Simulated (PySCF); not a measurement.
Bonds broken one at a time in the series cyclopropyl-X. Isolated molecules, 0 K electronic values unless said otherwise. One relaxed conformer stands for each flexible species; it need not be the lowest. Strings in code marks are SMILES.

Method: TPSSh-D3(BJ)/def2-TZVP (PySCF). 

| species | dipole moment (D) |
|---|---|
| radical fragment (`[Cl]`) | ___ |
| radical fragment (`[C]#N`) | 1.32 |
| radical fragment (`[C]#C`) | 0.80 |
| whole molecule (`[SeH]C1CC1` (H–Se–C–C torsion 141°)) | – |

### Question
What belongs in the gaps?

### Answer

- radical fragment (`[Cl]`), dipole moment (D): 0.00
